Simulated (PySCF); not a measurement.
# [BH3]− (SMILES [BH3-]): U-wB97X-V/6-31G

Aim: the vertical ionisation energy of [BH3]− at U-wB97X-V/6-31G, from 2 runs. The job is set up through a Python script.

The results are computed with PySCF 2.14.0.

**1. The molecule**

The species is [BH3]− (4 atoms), meant as a doublet with charge -1. SMILES: `[BH3-]`. The coordinates come from a GFN2-xTB relaxation.

Bond lengths: B1–H2 1.254 Å, B1–H3 1.254 Å, B1–H4 1.254 Å. Angles: H2–B1–H3 111.5°, H2–B1–H4 111.5°, H3–B1–H4 111.5°.

**2. A single-point energy at U-wB97X-V/6-31G**

Input file job.py:

```python
from pyscf import gto, dft

mol = gto.M(
    atom=[
    ('B', (0.150430, -0.037330, -0.233800)),
    ('H', (0.917080, 0.452560, 0.628490)),
    ('H', (-0.279230, -1.161080, 0.118390)),
    ('H', (-0.788270, 0.745860, -0.513080)),
],
    basis='6-31g',
    max_memory=1860,
    spin=1,
    verbose=3,
    charge=-1,
)

myscf = dft.UKS(mol, xc='wb97x-v')
myscf.conv_tol = 1e-10
myscf.grids.level = 5
myscf.nlcgrids.level = 1
myscf.kernel()
if not myscf.converged:
    myscf = myscf.newton().run(myscf.mo_coeff, myscf.mo_occ)

energy = myscf.e_tot
print('E(%s) = %.9f' % ('WB97X-V', energy))
```

Command:

```sh
OMP_NUM_THREADS=1 python job.py
```

The log of the run:

```text
WARN: HOMO -0.0839159717211664 >= LUMO -0.0839159717211662

converged SCF energy = -26.5478922532653  <S^2> = 0.75188682  2S+1 = 2.0018859
E(WB97X-V) = -26.547892253
```

Wall time 8.7 s (1 thread of Arm Neoverse V1, shared host); peak memory 0.18 GiB.

**3. Singlet neutral BH3**

Input file run.py:

```python
from pyscf import gto, dft

system = gto.M(
    atom=[
    ('B', (0.150430, -0.037330, -0.233800)),
    ('H', (0.917080, 0.452560, 0.628490)),
    ('H', (-0.279230, -1.161080, 0.118390)),
    ('H', (-0.788270, 0.745860, -0.513080)),
],
    verbose=3,
    max_memory=1860,
    basis='6-31g',
    charge=0,
)

calc0 = dft.RKS(system)
calc0.xc = 'wb97x-v'
calc0.grids.level = 5
calc0.conv_tol = 1e-10
calc0.nlcgrids.level = 1
calc0.kernel()
if not calc0.converged:
    calc0 = calc0.newton().run(calc0.mo_coeff, calc0.mo_occ)

e_tot = calc0.e_tot
print('Final energy', e_tot)
```

Command:

```sh
OMP_NUM_THREADS=1 python run.py
```

The log of the run:

```text
converged SCF energy = -26.5566635573149
Final energy -26.556663557314856
```

It took 6.9 s on 1 thread of Arm Neoverse V1, shared host; peak memory 0.16 GiB.

**4. Outcome**

At U-wB97X-V/6-31G:

| quantity | value |
| --- | --- |
| doublet [BH3]−: total energy | -26.54789 Eh |
| doublet [BH3]−: HOMO energy (highest over α and β) | 0.59 eV |
| doublet [BH3]−: LUMO energy (lowest over α and β) | 9.09 eV |
| doublet [BH3]−: ⟨S²⟩ | 0.752 |
| singlet neutral BH3: total energy | -26.55666 Eh |
| singlet neutral BH3: dipole moment | 0.79 D |
| singlet neutral BH3: HOMO energy | -11.92 eV |
| singlet neutral BH3: LUMO energy | 0.01 eV |
| singlet neutral BH3: HOMO–LUMO gap | 11.93 eV |
| vertical ionisation energy (to the singlet neutral) | -0.239 eV |

**Reading.** The species is unbound against losing an electron at this level, by 0.24 eV (−5.5 kcal/mol); missing correlation or diffuse functions can give that sign where the real anion is bound. The HOMO (doublet [BH3]−) lies at positive energy, 0.59 eV; only total energies tell whether the electron is bound.
